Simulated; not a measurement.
`N#CCCC#N` + `C=N` → `C=NC#N` + `CCC#N` at 600 K and 1 bar (substitution at a C–C bond).

Program: an electronic-structure code. Geometries: PBE0-D4/def2-TZVP. ΔE: electronic, gas phase. CBS: MP2 limit from def2 TZ/QZ plus the TZ coupled-cluster correction, frozen cores. This one scheme is used for every species. Each species was taken in one conformer, which may not be the lowest.

```csv
species,CCSD(T)/CBS energy (Eh),H − E (kJ/mol),S (J/(mol·K))
`N#CCCC#N`,-263.98533,247.9,400.9
`C=N`,-94.52360,129.6,259.4
`C=NC#N`,-186.64420,137.5,317.4
`CCC#N`,-171.85534,238.6,348.1
```

H − E and S are ideal-gas, rigid-rotor, harmonic terms from PBE0-D4/def2-TZVP, for one conformer and one mirror image of each species. 1 Eh = 2625.50 kJ/mol, R = 8.31446 J/(mol·K).

Problem. By hand: ΔE, ΔH, ΔS and ΔG.

Solution. ΔE = (-186.64420) + (-171.85534) − (-263.98533) − (-94.52360) = 0.00939 Eh = 24.7 kJ/mol. Δ(H − E) = 137.5 + 238.6 − 247.9 − 129.6 = -1.4, so ΔH = 23.3 kJ/mol. ΔS = 317.4 + 348.1 − 400.9 − 259.4 = 5.2 J/(mol·K). ΔG = 23.3 − 600 × (5.2)/1000 = 20.2 kJ/mol.

Problem. By hand: the equilibrium constant, and the temperature at which ΔG would vanish if ΔH and ΔS stayed fixed.

Solution. log₁₀ K = −ΔG/(RT ln 10) = -1.8. ΔG = 0 at ΔH/ΔS = 4481 K, far beyond where these terms or the molecules hold.

The number of gas molecules stays the same, so ΔS is small and ΔH decides. A doubt of 5 kJ/mol in ΔE shifts log₁₀ K by 0.4 here. Other conformers and mirror images would add mixing entropy, several J/(mol·K) or more a flexible species. These are equilibria of isolated gas molecules and say nothing of rates. Largest T1 diagnostic: 0.016 (customary marks: 0.02 for closed shells, 0.045 for open ones).

Wall times of runs on species here (5 to 10 atoms): PBE0-D4/def2-TZVP relaxation (4 runs), 8.5 to 15 s each; PBE0-D4/def2-TZVP vibrational analysis (4 runs), 11 s to 1.7 min each. They ran on 2 to 4 threads of Arm Neoverse V1 or Arm Neoverse V2 (where recorded). Some hosts were shared, and the program was a development build.
